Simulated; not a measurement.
in.yaml

```yaml
crystal:
  periodic: [false, false, false]
  atoms:
    - {symbol: C, position_ang: [0.034785, 0.102973, 0.000000]}
    - {symbol: O, position_ang: [0.201169, 1.308497, 0.000000]}
    - {symbol: O, position_ang: [-1.201664, -0.466623, 0.000000]}
    - {symbol: H, position_ang: [-1.832861, 0.281995, 0.000000]}
    - {symbol: C, position_ang: [1.108561, -0.944335, 0.000000]}
    - {symbol: H, position_ang: [2.082974, -0.459722, 0.000000]}
    - {symbol: H, position_ang: [1.003446, -1.579940, 0.881747]}
    - {symbol: H, position_ang: [1.003446, -1.579940, -0.881747]}
basis:
  gaussian: {orbitals: "6-31G*"}
magnetization: {spin_polarized: false}
correlation: {method: ccsdt_q, electrons: outside_noble_gas}
```

```sh
$ dft run in.yaml --threads 2 --pin off --events-out ev --progress --plain --max-ram 24576MiB --backend cuda --devices 0, --max-vram 18GiB
```

Output:

```
1261 factors; integrals over basis functions are off by at most 1.9e-7 eV
mean field evaluation 1: about -6195.3400 eV, gradient 4.2e1 eV
mean field evaluation 2: about -6195.3450 eV, gradient 4.2e1 eV
mean field evaluation 4: about -6198.8871 eV, gradient 4.0e0 eV
mean field evaluation 8: about -6198.9449 eV, gradient 2.4e-1 eV
mean field evaluation 16: about -6198.9277 eV, gradient 1.8e0 eV
mean field -6198.94527872 eV, -227.8070371968 hartree, gradient 2.0e-6 eV, S^2 0.000000; 0 other end points of the search recorded, 0 dependent functions left out
4 core orbitals not correlated: weight in the atoms' cores, before any rotation towards them, 1.000 or more for the frozen orbitals, at most 0.000 for the correlated occupied ones
reference -6198.94527872 eV, -227.8070371968 hartree; 12, 12 occupied and 52, 52 virtual orbitals, 1261 factors
second order -16.65048228 eV of doubles, -0.00000000 eV of singles
cycle   1  -16.66808773 eV  change   -1.8e-2 eV  update   1.2e-1
cycle   2  -17.38208792 eV  change   -7.1e-1 eV  update   6.3e-2
cycle   3  -17.82878166 eV  change   -4.5e-1 eV  update   2.5e-2
cycle   4  -17.80017178 eV  change    2.9e-2 eV  update   7.9e-3
cycle   5  -17.77931068 eV  change    2.1e-2 eV  update   3.8e-3
cycle   6  -17.78341794 eV  change   -4.1e-3 eV  update   1.5e-3
cycle   7  -17.78522910 eV  change   -1.8e-3 eV  update   5.5e-4
cycle   8  -17.78489176 eV  change    3.4e-4 eV  update   2.5e-4
cycle   9  -17.78463434 eV  change    2.6e-4 eV  update   1.0e-4
cycle  10  -17.78484255 eV  change   -2.1e-4 eV  update   4.9e-5
cycle  11  -17.78466443 eV  change    1.8e-4 eV  update   2.3e-5
cycle  12  -17.78467200 eV  change   -7.6e-6 eV  update   8.9e-6
cycle  13  -17.78467759 eV  change   -5.6e-6 eV  update   4.4e-6
cycle  14  -17.78467543 eV  change    2.2e-6 eV  update   1.6e-6
perturbative correction -0.04998903 eV, -0.0018370629 hartree
Total energy: -6216.77994318 eV, -228.4624490269 hartree
```

Ran on 2 threads of AMD EPYC 7R13 with a shared H100 80 GB, shared host: 17 s wall, 0.81 GiB peak host memory.
